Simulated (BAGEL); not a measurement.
**C3H3NO (SMILES c1cnoc1): RI-MP2/def2-SVP (density fitting with cc-pvqz-jkfit)**

What is the energy change on altering one bond length of C3H3NO at RI-MP2/def2-SVP (density fitting with cc-pvqz-jkfit)? 

The calculation is run with BAGEL 1.2.2.

### Step 1. Starting point

C3H3NO: 8 atoms, total charge 0, spin state singlet. As SMILES, `c1cnoc1`. The coordinates come from a PBE0-D4/def2-TZVP relaxation.

Bond lengths: C1–C2 1.416 Å, C2–N3 1.302 Å, N3–O4 1.373 Å, C1–C5 1.352 Å, O4–C5 1.333 Å, C1–H6 1.076 Å, C2–H7 1.080 Å, C5–H8 1.079 Å. Some angles: C1–C2–N3 112.0°, C2–C1–C5 102.7°, C2–N3–O4 105.7°, N3–O4–C5 109.2°, C1–C5–O4 110.4°, C1–C2–H7 129.0°, N3–C2–H7 119.0°, C2–C1–H6 128.9°, C5–C1–H6 128.4°, C1–C5–H8 133.5°.

### Step 2. A single-point energy at RI-MP2/def2-SVP (density fitting with cc-pvqz-jkfit)

Contents of mp2.json:

```json
{ "bagel": [

{
  "title": "molecule",
  "basis": "svp",
  "df_basis": "cc-pvqz-jkfit",
  "angstrom": "true",
  "geometry": [
    { "atom": "C", "xyz": [   -0.448560,    0.323920,    0.550530 ] },
    { "atom": "C", "xyz": [    0.930390,    0.004240,    0.565420 ] },
    { "atom": "N", "xyz": [    1.319760,   -0.531700,   -0.555820 ] },
    { "atom": "O", "xyz": [    0.201800,   -0.582400,   -1.350410 ] },
    { "atom": "C", "xyz": [   -0.833500,   -0.073710,   -0.683040 ] },
    { "atom": "H", "xyz": [   -1.046700,    0.771910,    1.325180 ] },
    { "atom": "H", "xyz": [    1.652480,    0.146850,    1.356160 ] },
    { "atom": "H", "xyz": [   -1.775670,   -0.059120,   -1.208020 ] }
  ]
},
{
  "title": "hf"
},
{
  "title": "mp2",
  "ncore": 5
}

]}
```

On the command line:

```
$ BAGEL_NUM_THREADS=1 BAGEL mp2.json > mp2.out
```

Standard output:

```text
* using 1 threads per process

  ===============================================================
  ===============================================================

  *** Geometry ***

  { "atom" : "C", "xyz" : [     -0.847656,      0.612120,      1.040351 ] },
  { "atom" : "C", "xyz" : [      1.758182,      0.008012,      1.068489 ] },
  { "atom" : "N", "xyz" : [      2.493985,     -1.004767,     -1.050348 ] },
  { "atom" : "O", "xyz" : [      0.381347,     -1.100576,     -2.551905 ] },
  { "atom" : "C", "xyz" : [     -1.575087,     -0.139292,     -1.290759 ] },
  { "atom" : "H", "xyz" : [     -1.977976,      1.458698,      2.504227 ] },
  { "atom" : "H", "xyz" : [      3.122735,      0.277506,      2.562771 ] },
  { "atom" : "H", "xyz" : [     -3.355530,     -0.111721,     -2.282827 ] },

  Number of auxiliary basis functions:      683

  Since a DF basis is specified, we compute 2- and 3-index integrals:
    o Being stored without compression. Storage requirement is 0.039 GB

  Number of basis functions:       85
  Number of electrons      :       36

    * METHOD: MOLECULE                             0.49

  *** RHF ***

  === Nuclear Repulsion ===
   163.2349378865

      * DIIS with orbital gradients will be used.

  === RHF iteration (svp) ===
      0       -244.28760645          0.01241498           0.09
      1       -244.38182935          0.00538500           0.09
      2       -244.39416996          0.00192047           0.09
      3       -244.39638028          0.00060079           0.09
      4       -244.39658222          0.00015442           0.09
      5       -244.39660916          0.00006385           0.09
      6       -244.39661653          0.00003699           0.09
      7       -244.39661908          0.00001345           0.09
      8       -244.39661947          0.00000565           0.09
      9       -244.39661950          0.00000297           0.09
     10       -244.39661951          0.00000112           0.09
     11       -244.39661951          0.00000060           0.09
     12       -244.39661951          0.00000023           0.09
     13       -244.39661951          0.00000010           0.09
     14       -244.39661951          0.00000005           0.09
     15       -244.39661951          0.00000003           0.09
     16       -244.39661951          0.00000001           0.09
     17       -244.39661951          0.00000001           0.09
    * SCF iteration converged.

    * Permanent dipole moment:
           (    0.925906,    -0.530356,    -0.787264) a.u.

    * METHOD: HF                                   1.76

  *** RHF ***

  === Nuclear Repulsion ===
   163.2349378865

      * DIIS with orbital gradients will be used.

  === RHF iteration (svp) ===
      0       -244.39661951          0.00000001           0.09
    * SCF iteration converged.

    * Permanent dipole moment:
           (    0.925906,    -0.530356,    -0.787265) a.u.

  === DF-MP2 calculation ===

    * freezing 5 orbitals
    * 3-index integral transformation done
    * assembly done

      MP2 correlation energy:   -0.7362520753      0.07

      MP2 total energy:       -245.1328715887

    * METHOD: MP2                                  0.26

  ===============================================================
```

It took 2.7 s on 1 thread of Arm Neoverse V1, shared host; peak memory 0.14 GiB.

### Step 3. The distorted shape, same level

Contents of input.json:

```json
{ "bagel": [

{
  "title": "molecule",
  "basis": "svp",
  "df_basis": "cc-pvqz-jkfit",
  "angstrom": true,
  "geometry": [
    { "atom": "C", "xyz": [   -1.026220,    0.209834,   -0.082049 ] },
    { "atom": "C", "xyz": [    0.352730,   -0.109846,   -0.067159 ] },
    { "atom": "N", "xyz": [    0.742100,   -0.645786,   -1.188399 ] },
    { "atom": "O", "xyz": [   -0.375860,   -0.696486,   -1.982989 ] },
    { "atom": "C", "xyz": [   -1.411160,   -0.187796,   -1.315619 ] },
    { "atom": "H", "xyz": [   -1.624360,    0.657824,    0.692601 ] },
    { "atom": "H", "xyz": [    1.652480,    0.146850,    1.356160 ] },
    { "atom": "H", "xyz": [   -2.353330,   -0.173206,   -1.840599 ] }
  ]
},
{
  "title": "hf"
},
{
  "title": "mp2",
  "ncore": 5
}

]}
```

On the command line:

```
$ BAGEL_NUM_THREADS=1 BAGEL input.json > input.out
```

Standard output:

```text
* using 1 threads per process

  ===============================================================
  ===============================================================

  *** Geometry ***

  { "atom" : "C", "xyz" : [     -1.939275,      0.396529,     -0.155050 ] },
  { "atom" : "C", "xyz" : [      0.666563,     -0.207579,     -0.126912 ] },
  { "atom" : "N", "xyz" : [      1.402366,     -1.220359,     -2.245749 ] },
  { "atom" : "O", "xyz" : [     -0.710272,     -1.316168,     -3.747306 ] },
  { "atom" : "C", "xyz" : [     -2.666706,     -0.354883,     -2.486160 ] },
  { "atom" : "H", "xyz" : [     -3.069596,      1.243107,      1.308826 ] },
  { "atom" : "H", "xyz" : [      3.122735,      0.277506,      2.562771 ] },
  { "atom" : "H", "xyz" : [     -4.447149,     -0.327312,     -3.478228 ] },

  Number of auxiliary basis functions:      683

  Since a DF basis is specified, we compute 2- and 3-index integrals:
    o Being stored without compression. Storage requirement is 0.039 GB

  Number of basis functions:       85
  Number of electrons      :       36

    * METHOD: MOLECULE                             0.49

  *** RHF ***

  === Nuclear Repulsion ===
   160.5358455622

      * DIIS with orbital gradients will be used.

  === RHF iteration (svp) ===
      0       -244.09510518          0.01332895           0.09
      1       -244.20972405          0.00706779           0.09
      2       -244.23332699          0.00203227           0.09
      3       -244.23627383          0.00072493           0.09
      4       -244.23659880          0.00022881           0.09
      5       -244.23665955          0.00010641           0.09
      6       -244.23667658          0.00006123           0.09
      7       -244.23668434          0.00002005           0.09
      8       -244.23668518          0.00000680           0.09
      9       -244.23668523          0.00000358           0.09
     10       -244.23668524          0.00000113           0.08
     11       -244.23668525          0.00000054           0.09
     12       -244.23668525          0.00000023           0.08
     13       -244.23668525          0.00000008           0.09
     14       -244.23668525          0.00000003           0.09
     15       -244.23668525          0.00000002           0.09
     16       -244.23668525          0.00000001           0.08
     17       -244.23668525          0.00000000           0.08
    * SCF iteration converged.

    * Permanent dipole moment:
           (    1.043756,    -0.512218,    -0.671204) a.u.

    * METHOD: HF                                   1.73

  *** RHF ***

  === Nuclear Repulsion ===
   160.5358455622

      * DIIS with orbital gradients will be used.

  === RHF iteration (svp) ===
      0       -244.23668525          0.00000000           0.08
    * SCF iteration converged.

    * Permanent dipole moment:
           (    1.043756,    -0.512218,    -0.671204) a.u.

  === DF-MP2 calculation ===

    * freezing 5 orbitals
    * 3-index integral transformation done
    * assembly done

      MP2 correlation energy:   -0.7558730727      0.07

      MP2 total energy:       -244.9925583187

    * METHOD: MP2                                  0.26

  ===============================================================
```

Run time: 2.6 s. Hardware: 1 thread of Arm Neoverse V1, shared host; peak memory 0.14 GiB.

### Step 4. Summary of results

At RI-MP2/def2-SVP (density fitting with cc-pvqz-jkfit), 5 core orbitals frozen:

| quantity | value |
| --- | --- |
| first shape: total energy | -245.13287 Eh |
| first shape: correlation energy (5 core orbitals frozen) | -736.3 mEh |
| distorted shape: total energy | -244.99256 Eh |
| distorted shape: correlation energy (5 core orbitals frozen) | -755.9 mEh |
| energy change with the C2–H7 bond stretched from 1.080 to 1.944 Å | 3.818 eV |

One bond (distorted shape) is far stretched, which a spin-restricted single reference describes badly; perturbation theory on it can break down and give far too much correlation. With the C2–H7 bond stretched from 1.080 to 1.944 Å the energy rises by 3.82 eV (368 kJ/mol). The first shape isn't relaxed at this level, so the change isn't measured from a minimum. A restricted reference can't describe the breaking bond well at this length.
